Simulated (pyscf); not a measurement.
## Routes from F–C(F)(F)–O–Si(F)(F)–F + H•

Candidate steps break at most two bonds and form at most two. Each was searched with GFN2-xTB (tblite) first. Optimised with ωB97X-D3(BJ)/def2-SVP in PySCF. Energies: ωB97M-D3(BJ)/def2-TZVP, kcal/mol, from the separated reactants, doublet surface; ΔG‡ with ideal gas, 1 atm, RRHO with modes under 100 cm⁻¹ raised to 100, one conformer, R ln 2 for chiral ones without a mode under 150 cm⁻¹.

```
products                                type   ΔE‡     ΔE  ΔG‡ 298 K  ΔG‡ 900 K  ν‡ (cm⁻¹)
-------------------------  -----------------  ----  -----  ---------  ---------  ---------
F–C•(F)–O–Si(F)(F)–F + HF      atom transfer  38.5   -8.2       44.5       58.1      1933i
HO–Si(F)(F)–F + F–C•(F)–F  substitution at O  41.3  -10.7       47.8       62.1      1743i
```

Plain bond fissions and candidates not yet searched are not listed, and one of them may be faster. Each barrier is that of the saddle found; lower ones may exist.
